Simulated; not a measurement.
in.yaml

```yaml
crystal:
  periodic: [false, false, false]
  atoms:
    - {symbol: C, position_ang: [0.000000, -0.184129, 1.945650]}
    - {symbol: Al, position_ang: [0.000000, 0.064396, -0.006581]}
    - {symbol: O, position_ang: [0.000000, -0.018876, -1.607235]}
    - {symbol: H, position_ang: [0.000000, 0.769929, 2.503856]}
basis:
  gaussian: {orbitals: STO-3G}
magnetization: {spin_polarized: true, initial_magnetization: 0}
correlation: {method: mp2, electrons: outside_noble_gas}
scf: {lower_state_search: off}
```

```sh
$ dft run in.yaml --threads 1 --pin off --events-out ev --progress --plain --max-ram 2393MiB
```

**Question.** Roughly how long does this take on 1 thread of Arm Neoverse V1, shared host, and how much host memory?

**Answer.** 0.09 s wall and 0.17 GiB.

```
these checks for a lower state are left out or cut short: stability, starts, cluster_reference, orbital_swaps, neighbouring_geometries, increment
243 factors; integrals over basis functions are off by at most 8.3e-5 eV
mean field evaluation 1: about -9530.8595 eV, gradient 2.9e1 eV
mean field evaluation 2: about -9530.8815 eV, gradient 2.9e1 eV
mean field evaluation 4: about -9539.2106 eV, gradient 6.8e0 eV
mean field evaluation 8: about -9539.7947 eV, gradient 1.4e-1 eV
mean field -9539.79148378 eV, -350.5808707259 hartree, gradient 1.6e-6 eV, S^2 0.000000; 0 other end points of the search recorded, 0 dependent functions left out
7 core orbitals not correlated: weight in the atoms' cores, before any rotation towards them, 1.000 or more for the frozen orbitals, at most 0.000 for the correlated occupied ones
reference -9539.79148378 eV, -350.5808707259 hartree; 7, 7 occupied and 6, 6 virtual orbitals, 243 factors
second order -4.21947926 eV of doubles, -0.00000000 eV of singles
Total energy: -9544.01096304 eV, -350.7359337287 hartree
Checks for a lower state left out: stability, starts, cluster_reference, orbital_swaps, neighbouring_geometries, increment
```
